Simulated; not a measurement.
Consider the substitution at a C–C bond: `C=C(C=N)OC` + HCl → `N=CCl` + `C=COC`.

Program: an electronic-structure code. Geometries: PBE0-D4/def2-TZVP. ΔE: electronic, gas phase. CBS: MP2 limit from def2 TZ/QZ plus the TZ coupled-cluster correction, frozen cores. This one scheme is used for every species. DFT in def2-TZVPP. Each species was taken in one conformer, which may not be the lowest.

| level | ΔE (kJ/mol) |
| --- | --- |
| BHLYP-D4 | 26.2 |
| ωB97X-V | 20.4 |
| ωB97M-V | 20.5 |
| BLYP | 7.2 |
| BHLYP | 21.3 |
| CCSD(T)/def2-SVP | 35.2 |
| HF/def2-QZVPP | 24.9 |
| SCS-MP2/def2-QZVPP | 25.3 |

What does CCSD(T)/CBS give? (Estimate.)

The calculation gave: +27.0 kJ/mol. The listed levels differ from it by -0.8, -6.6, -6.5, -19.8, -5.7, 8.2, -2.1, -1.7 kJ/mol.

What do rigid-rotor, harmonic-oscillator terms from PBE0-D4/def2-TZVP frequencies (298.15 K, 1 bar) make of the CCSD(T)/CBS value? (Estimate.)

Computed: ΔZPE = +8.0 kJ/mol, ΔH = +31.9 kJ/mol, ΔS = 16 J/(mol·K), ΔG = +27.0 kJ/mol.

Largest T1 diagnostic among the species: 0.012.

From r2SCAN to r2SCAN0 (25 % exact exchange), in def2-TZVPP and without D4, ΔE moves by +3.8 kJ/mol. Leaving LDA and LC-ωPBE aside and taking each functional with its dispersion term where it has one, the values, not all of them listed here, spread over 13.1 kJ/mol, from PBE-D4 to BHLYP-D4. LDA lies +6.4 kJ/mol from PBE without D4. The D4 term adds +6.7 kJ/mol with B3LYP and +4.1 kJ/mol with PBE0; it sums over pairs of atoms, weighted by their polarisabilities, and B3LYP, whose exchange is more repulsive, gets the larger term.

B3LYP here is the variant with VWN-RPA as its local correlation; programs differ in this.

CCSD(T)/CBS has its own doubt, a few kJ/mol and more with outer-core shells, so smaller differences from it don't rank the levels.

Wall-clock times of runs on species here (2 to 13 atoms): CCSD(T)/def2-QZVPP single point, 0.95 s on 2 threads; BHLYP-D4/def2-TZVPP single point (4 runs), 0.25 to 4.1 s each on 2 to 4 threads; wB97M-V/def2-TZVPP single point (4 runs), 0.8 to 14 s each on 2 to 4 threads; PBE0-D4/def2-TZVP vibrational analysis (4 runs), 1.5 s to 3.8 min each on 2 to 4 threads. The processor was Arm Neoverse V1 (where recorded). Some hosts were shared, and the program was a development build.
